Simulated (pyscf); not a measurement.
# Four-centre exchange: H₂O (SMILES O) + HO–B(OH)–OH (SMILES OB(O)O) -> HO–B(OH)–OH (SMILES OB(O)O) + H₂O (SMILES O)

Gas phase, singlet surface, charge 0. Bonds broken: O1–H9, B2–O8. Bonds formed: O1–B2, O8–H9. Optimised with ωB97X-D3(BJ)/def2-SVP in PySCF.

Transition state (Å):

```xyz
10

O     -0.4285    -0.2699     1.1824
B     -0.8806     0.0173    -0.3008
O     -0.5643    -1.1334    -1.0442
O     -2.1285     0.6555    -0.4122
H      0.0589    -1.1052     1.1945
H     -0.7598    -1.0067    -1.9777
H     -2.8491     0.0252    -0.3168
O      0.2110     1.1533    -0.3684
H      0.2565     0.6425     0.7418
H     -0.2398     2.0087    -0.3466
```

One imaginary mode, 1243i cm⁻¹; descent along it reached the two sides named.

```json
[
 {"bond": "O1–H9", "change": "breaks", "reactant side (Å)": "0.966", "saddle": "1.223", "product side": "2.326"},
 {"bond": "B2–O8", "change": "breaks", "reactant side (Å)": "1.375", "saddle": "1.577", "product side": "2.8"},
 {"bond": "O1–B2", "change": "forms", "reactant side (Å)": "2.8", "saddle": "1.577", "product side": "1.375"},
 {"bond": "O8–H9", "change": "forms", "reactant side (Å)": "2.326", "saddle": "1.223", "product side": "0.966"}
]
```

Electronic energies relative to the separated reactants (kJ/mol):

| level | barrier | reaction energy | reverse barrier |
|---|---|---|---|
| ωB97X-D3(BJ)/def2-TZVP | 101.8 | 0.0 | 101.8 |
| PBE/def2-TZVP | 87.4 | 0.0 | 87.4 |
| r²SCAN/def2-TZVP | 89.6 | 0.0 | 89.6 |
| B3LYP-D3(BJ)/def2-TZVP | 107.8 | 0.0 | 107.8 |
| PBE0-D3(BJ)/def2-TZVP | 91.7 | 0.0 | 91.7 |
| M06-2X/def2-TZVP | 93.8 | 0.0 | 93.8 |
| ωB97M-D3(BJ)/def2-TZVP | 100.2 | 0.0 | 100.2 |
| HF/def2-TZVP | 173.8 | 0.0 | 173.8 |

With ωB97M-D3(BJ)/def2-TZVP energies and thermal terms (ideal gas, 1 atm, RRHO with modes under 100 cm⁻¹ raised to 100, one conformer, R ln 2 for chiral ones without a mode under 150 cm⁻¹), in kJ/mol:

```
T (K)    ΔH‡    ΔG‡   ΔH   ΔG
-----  -----  -----  ---  ---
298     94.0  138.7  0.0  0.0
600     94.4  184.2  0.0  0.0
900     97.1  228.5  0.0  0.0
1200   100.4  271.8  0.0  0.0
```

The reactants may also form a dative adduct at HO–B(OH)–OH; it and routes through it were not searched. The products may also form a dative adduct at HO–B(OH)–OH; it and routes through it were not searched. One saddle was located; it need not be the lowest between these sides.
